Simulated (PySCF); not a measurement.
C3H6Cl, charge -1, singlet, at the geometry of the source list (in this run its highest filled SCF level lies above zero, so its values depend strongly on the basis, on diffuse functions most of all). Base run: PySCF with PBE/pcseg-1.

PySCF was given this input:
```python
from pyscf import gto, scf, dft

mol = gto.Mole()
mol.atom = '''
    C     0.049790   -0.684144    0.000000
    C     1.522748   -0.286968    0.000000
    C    -0.842839    0.541121    0.000000
    H    -0.179108   -1.293917    0.879201
    H    -0.179108   -1.293917   -0.879201
    Cl   -2.575649    0.097943    0.000000
    H     1.772043    0.305904   -0.884730
    H     1.772043    0.305904    0.884730
    H    -0.669958    1.154036    0.886460
    H    -0.669958    1.154036   -0.886460
'''
mol.basis = 'pcseg-1'
mol.charge = -1
mol.spin = 0
mol.verbose = 3
mol.build()

mf = dft.RKS(mol)
mf.xc = 'pbe'
mf.kernel()
mf.analyze()
```

The base run was repeated with changes; each row names its change, and settings that it needs were set with it.

```tsv
change	ΔE vs base (µEh)	grid points	electrons on the grid
base	0.0	120088	42.00008
grids.atom_grid = (75, 302)	-0.4	145032	42.00007
grids.level = 2	-8.6	77608	42.00014
grids.radi_method = gauss_chebyshev	0.5	117280	42.00008
small_rho_cutoff = 0	0.0	120088	42.00008
grids.prune = dft.gen_grid.sg1_prune	82.9	51344	41.99968
grids.radi_method = delley	0.0	128992	42.00008
grids.radi_method = mura_knowles	0.2	114256	42.00008
grids.atom_grid = (50, 194)	90.2	65896	41.99971
grids.level = 1	70.6	36688	41.99997
grids.becke_scheme = stratmann	0.4	120088	42.00007
```
